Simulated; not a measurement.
**Nudged elastic band run: BFH₆Si**

Input file:

```yaml
crystal:
  periodic: [false, false, false]
  atoms:
    - { symbol: B, position_ang: [-0.469296, -0.67093, -1.766481] }
    - { symbol: F, position_ang: [-1.548277, -1.439465, -1.726643] }
    - { symbol: H, position_ang: [0.593505, -1.183196, -1.542903] }
    - { symbol: H, position_ang: [-0.608685, 0.484098, -2.060497] }
    - { symbol: H, position_ang: [-0.722076, -0.070994, 0.697953] }
    - { symbol: Si, position_ang: [0.413587, 0.565159, 1.423551] }
    - { symbol: H, position_ang: [1.165328, -0.484809, 2.159834] }
    - { symbol: H, position_ang: [-0.127406, 1.568697, 2.376173] }
    - { symbol: H, position_ang: [1.303421, 1.231342, 0.439014] }
basis:
  gaussian: { orbitals: "6-31G*" }
hamiltonian:
  xc: r2scan
neb:
  order_check: false
  images: 9
  f_tol: 0.03
  max_iterations: 32
  final_atoms:
    - { symbol: B, position_ang: [0.12108946, -0.22191411, -1.03329642] }
    - { symbol: F, position_ang: [-1.52391078, -1.11466961, -0.39969364] }
    - { symbol: H, position_ang: [0.62103193, -1.18570774, -1.53548478] }
    - { symbol: H, position_ang: [-0.43329647, 0.55351432, -1.76547993] }
    - { symbol: H, position_ang: [-1.94582676, -0.39374793, 0.03988122] }
    - { symbol: Si, position_ang: [0.70192275, 0.43339307, 0.78629739] }
    - { symbol: H, position_ang: [1.2517071, -0.61530323, 1.69644685] }
    - { symbol: H, position_ang: [-0.49458227, 1.00398483, 1.50551795] }
    - { symbol: H, position_ang: [1.70196605, 1.54035239, 0.70581236] }
  initial_path:
    images:
      - { positions_ang: [[-0.469296, -0.67093, -1.766481], [-1.548277, -1.439465, -1.726643], [0.593505, -1.183196, -1.542903], [-0.608685, 0.484098, -2.060497], [-0.722076, -0.070994, 0.697953], [0.413587, 0.565159, 1.423551], [1.165328, -0.484809, 2.159834], [-0.127406, 1.568697, 2.376173], [1.303421, 1.231342, 0.439014]] }
      - { positions_ang: [[-0.40409334, -0.61002166, -1.63001729], [-1.57362528, -1.34642201, -1.53148364], [0.57715791, -1.20590883, -1.50750657], [-0.54995814, 0.48489886, -2.02157707], [-0.75196522, -0.13959962, 0.55038998], [0.42117, 0.5463277, 1.32859916], [1.17014917, -0.49161618, 2.07495846], [-0.20876562, 1.47122791, 2.27133022], [1.32003153, 1.29101583, 0.46530774]] }
      - { positions_ang: [[-0.33889068, -0.54911333, -1.49355358], [-1.59897356, -1.25337902, -1.33632428], [0.56081082, -1.22862167, -1.47211014], [-0.49123129, 0.48569971, -1.98265714], [-0.78185444, -0.20820523, 0.40282696], [0.428753, 0.52749641, 1.23364733], [1.17497034, -0.49842336, 1.99008292], [-0.29012525, 1.37375883, 2.16648744], [1.33664205, 1.35068966, 0.49160149]] }
      - { positions_ang: [[-0.27368803, -0.48820499, -1.35708987], [-1.62432184, -1.16033603, -1.14116492], [0.54446374, -1.2513345, -1.43671372], [-0.43250443, 0.48650057, -1.94373721], [-0.81174366, -0.27681085, 0.25526394], [0.43633601, 0.50866511, 1.13869549], [1.17979151, -0.50523053, 1.90520738], [-0.37148487, 1.27628974, 2.06164466], [1.35325258, 1.41036349, 0.51789523]] }
      - { positions_ang: [[-0.20848537, -0.42729666, -1.22062616], [-1.64967012, -1.06729304, -0.94600556], [0.52811665, -1.27404733, -1.40131729], [-0.37377758, 0.48730142, -1.90481728], [-0.84163288, -0.34541647, 0.10770092], [0.44391901, 0.48983381, 1.04374366], [1.18461268, -0.51203771, 1.82033184], [-0.4528445, 1.17882066, 1.95680189], [1.3698631, 1.47003732, 0.54418897]] }
      - { positions_ang: [[-0.14328271, -0.36638832, -1.08416245], [-1.67501841, -0.97425005, -0.7508462], [0.51176956, -1.29676017, -1.36592086], [-0.31505072, 0.48810228, -1.86589734], [-0.87152209, -0.41402209, -0.0398621], [0.45150201, 0.47100252, 0.94879182], [1.18943386, -0.51884489, 1.7354563], [-0.53420412, 1.08135157, 1.85195911], [1.38647363, 1.52971115, 0.57048272]] }
      - { positions_ang: [[-0.09040828, -0.33749348, -1.07398924], [-1.64479688, -1.00233397, -0.68061568], [0.53362203, -1.27454968, -1.39983365], [-0.33869987, 0.50118469, -1.84581386], [-1.08638303, -0.40996725, -0.02391343], [0.50158616, 0.46348063, 0.91629293], [1.2018885, -0.53813656, 1.72765441], [-0.52627975, 1.06587823, 1.78267088], [1.44957211, 1.5318394, 0.59754865]] }
      - { positions_ang: [[-0.03753384, -0.30859864, -1.06381604], [-1.61457536, -1.03041788, -0.61038517], [0.55547451, -1.2523392, -1.43374643], [-0.36234902, 0.51426709, -1.82573038], [-1.30124396, -0.40591242, -0.00796477], [0.55167031, 0.45595874, 0.88379405], [1.21434315, -0.55742823, 1.71985252], [-0.51835538, 1.05040488, 1.71338265], [1.5126706, 1.53396764, 0.62461457]] }
      - { positions_ang: [[0.01534059, -0.27970379, -1.05364283], [-1.58435383, -1.05850179, -0.54015466], [0.57732698, -1.23012871, -1.46765921], [-0.38599817, 0.5273495, -1.8056469], [-1.51610489, -0.40185759, 0.00798389], [0.60175445, 0.44843685, 0.85129516], [1.2267978, -0.5767199, 1.71205063], [-0.51043101, 1.03493153, 1.64409442], [1.57576908, 1.53609589, 0.6516805]] }
      - { positions_ang: [[0.06821502, -0.25080895, -1.04346963], [-1.55413231, -1.0865857, -0.46992415], [0.59917945, -1.20791822, -1.501572], [-0.40964732, 0.54043191, -1.78556342], [-1.73096583, -0.39780276, 0.02393255], [0.6518386, 0.44091496, 0.81879627], [1.23925245, -0.59601157, 1.70424874], [-0.50250664, 1.01945818, 1.57480618], [1.63886757, 1.53822414, 0.67874643]] }
      - { positions_ang: [[0.12108946, -0.22191411, -1.03329642], [-1.52391078, -1.11466961, -0.39969364], [0.62103193, -1.18570774, -1.53548478], [-0.43329647, 0.55351432, -1.76547993], [-1.94582676, -0.39374793, 0.03988122], [0.70192275, 0.43339307, 0.78629739], [1.2517071, -0.61530323, 1.69644685], [-0.49458227, 1.00398483, 1.50551795], [1.70196605, 1.54035239, 0.70581236]] }
```

Launched with:

```bash
$ dft run input.yaml --threads 1 --pin off --max-ram 2048MiB --backend cpu --events-out ev --progress --plain --runs-dir out
```

Output, in part (warnings, iteration lines, the closing report on the highest movable image, with atoms numbered from 0):

```
NEB end point (image 0): max|allowed force component| = 2.234e-2 eV/Å (the criterion of neb.relax_end_points is 1.000e-2)
NEB end point (image 10): max|allowed force component| = 1.662e-2 eV/Å (the criterion of neb.relax_end_points is 1.000e-2)
NEB iter   1: max|band force component| = 5.251e0 eV/Å  barrier→ = 2.3938 eV  barrier← = 0.6606 eV  Δτ_max = 0.2000 Å  (257 SCF iters)
NEB iter   2: max|band force component| = 2.951e0 eV/Å  barrier→ = 2.2645 eV  barrier← = 0.5313 eV  Δτ_max = 0.2000 Å  (265 SCF iters)
NEB iter   3: max|band force component| = 3.718e0 eV/Å  barrier→ = 2.3471 eV  barrier← = 0.6138 eV  Δτ_max = 0.0998 Å  (263 SCF iters)
NEB iter   4: max|band force component| = 9.868e-1 eV/Å  barrier→ = 2.2397 eV  barrier← = 0.5065 eV  Δτ_max = 0.1049 Å  (238 SCF iters)
NEB iter   5: max|band force component| = 8.433e-1 eV/Å  barrier→ = 2.1581 eV  barrier← = 0.4249 eV  Δτ_max = 0.1482 Å  (236 SCF iters)
NEB iter   6: max|band force component| = 6.190e-1 eV/Å  barrier→ = 2.1222 eV  barrier← = 0.3889 eV  CI = image 6  Δτ_max = 0.1530 Å  (241 SCF iters)
NEB iter   7: max|band force component| = 2.217e-1 eV/Å  barrier→ = 2.1560 eV  barrier← = 0.4228 eV  CI = image 6  Δτ_max = 0.0813 Å  (241 SCF iters)
NEB iter   8: max|band force component| = 1.820e-1 eV/Å  barrier→ = 2.1551 eV  barrier← = 0.4219 eV  CI = image 6  Δτ_max = 0.1933 Å  (236 SCF iters)
NEB iter   9: max|band force component| = 1.689e0 eV/Å  barrier→ = 2.1500 eV  barrier← = 0.4168 eV  CI = image 6  Δτ_max = 0.1009 Å  (243 SCF iters)
NEB iter  10: max|band force component| = 6.176e-1 eV/Å  barrier→ = 2.1420 eV  barrier← = 0.4087 eV  CI = image 6  Δτ_max = 0.1983 Å  (230 SCF iters)
NEB iter  11: max|band force component| = 2.619e0 eV/Å  barrier→ = 2.1380 eV  barrier← = 0.4048 eV  CI = image 6  Δτ_max = 0.0991 Å  (243 SCF iters)
NEB iter  12: max|band force component| = 1.808e0 eV/Å  barrier→ = 2.1356 eV  barrier← = 0.4024 eV  CI = image 6  Δτ_max = 0.1008 Å  (234 SCF iters)
NEB iter  13: max|band force component| = 2.481e0 eV/Å  barrier→ = 2.1348 eV  barrier← = 0.4015 eV  CI = image 6  Δτ_max = 0.0497 Å  (235 SCF iters)
NEB iter  14: max|band force component| = 6.561e-1 eV/Å  barrier→ = 2.1344 eV  barrier← = 0.4012 eV  CI = image 6  Δτ_max = 0.1006 Å  (241 SCF iters)
NEB iter  15: max|band force component| = 3.209e-1 eV/Å  barrier→ = 2.1343 eV  barrier← = 0.4011 eV  CI = image 6  Δτ_max = 0.1988 Å  (241 SCF iters)
NEB iter  16: max|band force component| = 3.343e-1 eV/Å  barrier→ = 2.1342 eV  barrier← = 0.4010 eV  CI = image 6  Δτ_max = 0.1001 Å  (228 SCF iters)
NEB iter  17: max|band force component| = 8.467e-1 eV/Å  barrier→ = 2.1342 eV  barrier← = 0.4010 eV  CI = image 6  Δτ_max = 0.0500 Å  (231 SCF iters)
NEB iter  18: max|band force component| = 4.772e-1 eV/Å  barrier→ = 2.1342 eV  barrier← = 0.4010 eV  CI = image 6  Δτ_max = 0.0499 Å  (212 SCF iters)
NEB iter  19: max|band force component| = 2.065e-1 eV/Å  barrier→ = 2.1342 eV  barrier← = 0.4010 eV  CI = image 6  Δτ_max = 0.0970 Å  (213 SCF iters)
NEB iter  20: max|band force component| = 3.102e-1 eV/Å  barrier→ = 2.1342 eV  barrier← = 0.4010 eV  CI = image 6  Δτ_max = 0.0487 Å  (205 SCF iters)
NEB iter  21: max|band force component| = 1.743e-1 eV/Å  barrier→ = 2.1342 eV  barrier← = 0.4010 eV  CI = image 6  Δτ_max = 0.0486 Å  (194 SCF iters)
NEB iter  22: max|band force component| = 8.339e-2 eV/Å  barrier→ = 2.1342 eV  barrier← = 0.4010 eV  CI = image 6  Δτ_max = 0.0301 Å  (191 SCF iters)
NEB iter  23: max|band force component| = 2.808e-2 eV/Å  barrier→ = 2.1342 eV  barrier← = 0.4010 eV  CI = image 6  Δτ_max = 0.0000 Å  (399 SCF iters)
Total energy: -11363.48172598 eV, -417.6002509850 hartree
Atom 0 at    -0.156224    -0.241215    -1.030137 Å, force    -0.000199     0.000152    -0.000107 eV/Å
Atom 1 at    -1.529420    -1.182783    -0.704476 Å, force     0.000105     0.000042     0.000014 eV/Å
Atom 2 at     0.689494    -0.977637    -1.441259 Å, force     0.000037     0.000004     0.000082 eV/Å
Atom 3 at    -0.518794     0.711029    -1.653317 Å, force    -0.000010    -0.000031    -0.000064 eV/Å
Atom 4 at    -0.992522    -0.695621     0.114086 Å, force     0.000014    -0.000133     0.000030 eV/Å
Atom 5 at     0.436429     0.423718     0.888284 Å, force     0.000017     0.000014    -0.000003 eV/Å
Atom 6 at     0.936743    -0.591850     1.858001 Å, force    -0.000019    -0.000014     0.000039 eV/Å
Atom 7 at    -0.464520     1.364480     1.613090 Å, force     0.000029     0.000021    -0.000013 eV/Å
Atom 8 at     1.598914     1.189781     0.355729 Å, force     0.000026    -0.000054     0.000022 eV/Å
Dipole moment:    -0.000819     0.025836     0.210185 e Å
```

The forces met the threshold. A vibrational analysis at the climbing image gives one clearly imaginary mode, 800i cm⁻¹: a first-order saddle point. The orbitals stay closed-shell, which can raise the energy where a bond breaks towards radicals; this wasn't checked here.

Final band (atoms are numbered from 1 in the order of the input):

```tsv
image	path coordinate (Å)	energy (kcal/mol)	B1–F2 (Å)	H5–Si6 (Å)	B1–Si6 (Å)
0	0.00	0.0	1.33	1.49	3.53
1	0.46	0.0	1.33	1.49	3.50
2	0.91	0.6	1.33	1.49	3.22
3	1.37	2.7	1.34	1.49	2.92
4	1.82	8.3	1.36	1.50	2.60
5	2.28	29.6	1.47	1.64	2.29
6	2.73	49.2	1.70	1.97	2.12
7	3.21	45.0	1.86	2.37	2.04
8	3.68	41.5	1.92	2.74	2.02
9	4.16	40.3	1.97	2.90	2.02
10	4.63	40.0	1.98	2.87	2.02
```

The run took 10 min on 1 CPU thread of a shared host.
